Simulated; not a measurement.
Equilibrium volume per atom (Å³/atom) of 20 elemental solids other than molecular ones, computed with PBE (PAW) and with LDA (PAW). The set holds measured phases with no doubt noted on the run or the magnetic state but for the caveats below. 14 more of the class have both values but aren't in it, for one of these reasons: built or high-temperature cells, doubts on the run or the magnetic state, unlike cells, values of zero, layered or molecular crystals. Solids without a value at one level (not run, failed, or a magnetic order lost), or held back for tests, aren't counted.

All rows, in order of the shift (worked out from unrounded values):

```tsv
solid	PBE	LDA	shift (%)
double-hcp La	37.13	32.21	-13.2
hcp Tl	31.43	27.29	-13.2
hcp Cd	22.89	20.06	-12.4
hcp Lu	29.10	25.99	-10.7
hcp Zn	15.24	13.62	-10.6
body-centred tetragonal In	27.47	24.60	-10.5
α-phase Ga	20.29	18.36	-9.5
hcp Y	32.88	29.93	-9.0
hcp Sc	24.65	22.53	-8.6
white tin (β-Sn)	28.41	26.17	-7.9
hcp Co	10.86	10.01	-7.8
hcp Hf	22.53	20.83	-7.6
hcp Ti	17.39	16.11	-7.4
hcp Zr	23.39	21.78	-6.9
hcp Mg	22.95	21.61	-5.8
hcp Ru	13.77	13.09	-4.9
hcp Tc	14.44	13.77	-4.6
hcp Be	7.91	7.55	-4.6
hcp Re	14.95	14.33	-4.1
hcp Os	14.28	13.70	-4.0
```

The shift from PBE to LDA has a median of -7.9 %, and eight in ten lie between -12.5 % and -4.5 %; LDA is the larger in 0 of 20.

The program's runs of these crystals have no spin polarisation, but for hcp Co.

Density-functional runs with spin start from parallel moments for hcp Co.

Spin–orbit coupling is left out, also for the solids with elements from indium on (body-centred tetragonal In, hcp Os, white tin (β-Sn), double-hcp La, hcp Tl, hcp Re, hcp Hf, hcp Lu); its size isn't shown.

Caveats: PBE's cell of hcp Tl is over a tenth larger than the published one, an overestimate by PBE without spin–orbit coupling and not a sign of another phase. The program's density-functional and Hartree–Fock values are scalar-relativistic unless marked +SOC, with PAW data made under PBE.

The program is a quantum-chemistry and plane-wave code.
